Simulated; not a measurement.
Molecule: C7H13, net charge 0, doublet state. It need not be the lowest isomer of its formula. 
Structure (B3LYP-D3(BJ)/def2-TZVP minimum search):
```
C
H 1 1.0935
H 1 1.0950 2 106.36
C 1 1.5332 2 108.48 3 117.88
H 4 1.0941 1 109.64 2 65.59
H 4 1.0946 5 106.84 1 -118.39
C 4 1.4969 5 109.67 6 -117.89
C 7 1.3268 4 125.29 5 -4.18
H 8 1.0825 7 121.74 4 -179.35
H 8 1.0845 9 116.82 7 179.83
H 7 1.0878 8 118.95 9 -0.38
C 1 1.5390 2 108.76 3 -117.06
H 12 1.1050 1 106.46 2 -68.23
C 12 1.4876 13 108.02 1 -119.14
H 14 1.0819 12 120.95 13 -90.39
H 14 1.0821 15 117.94 12 -172.60
C 12 1.5328 13 107.10 14 -120.01
H 17 1.0901 12 111.80 13 -55.45
H 17 1.0915 18 107.62 12 -121.76
H 17 1.0927 18 108.19 19 -116.33
```
Charge 0, spin multiplicity 2.


Wanted: enthalpy of formation at 298 K (from the atomisation energy, B3LYP-D3(BJ)/def2-TZVP harmonic zero-point and thermal terms from the program, and the atoms' enthalpies of formation in the G2/97 table; no spin-orbit terms, and no core term in the frozen-core levels), in kJ/mol. Cores are frozen in the correlated levels unless marked. UHF or UKS for open shells. Spin-orbit coupling is left out. No relativistic terms. The coupled-cluster limit lacks core correlation, which all-electron functionals hold. Basis-set limits of correlation are two-point, X^-3; Hartree-Fock from the larger set. The bracket is a focal-point correction in the basis named.

```json
[
 {"level": "HF/cc-pVTZ", "program": "unnamed code", "enthalpy of formation at 298 K (kJ/mol)": "2089.9"},
 {"level": "PBE-D3(BJ)/def2-TZVPD", "program": "unnamed code + dftd3", "enthalpy of formation at 298 K (kJ/mol)": "-22.2"},
 {"level": "HSE06-D4/def2-TZVPD", "program": "unnamed code + dftd4", "enthalpy of formation at 298 K (kJ/mol)": "69.3"},
 {"level": "PBE-QIDH/def2-TZVPD", "program": "unnamed code", "enthalpy of formation at 298 K (kJ/mol)": "172.5"},
 {"level": "SCS-MP2/STO-3G", "program": "unnamed code", "enthalpy of formation at 298 K (kJ/mol)": "-100.1"},
 {"level": "CCSD/cc-pVDZ", "program": "unnamed code", "enthalpy of formation at 298 K (kJ/mol)": "757.1"},
 {"level": "RI-MP2/CBS(cc-pVTZ,cc-pVQZ)+[CCSD(T)-MP2]/cc-pVTZ", "program": "unnamed code", "enthalpy of formation at 298 K (kJ/mol)": "152.0"}
]
```
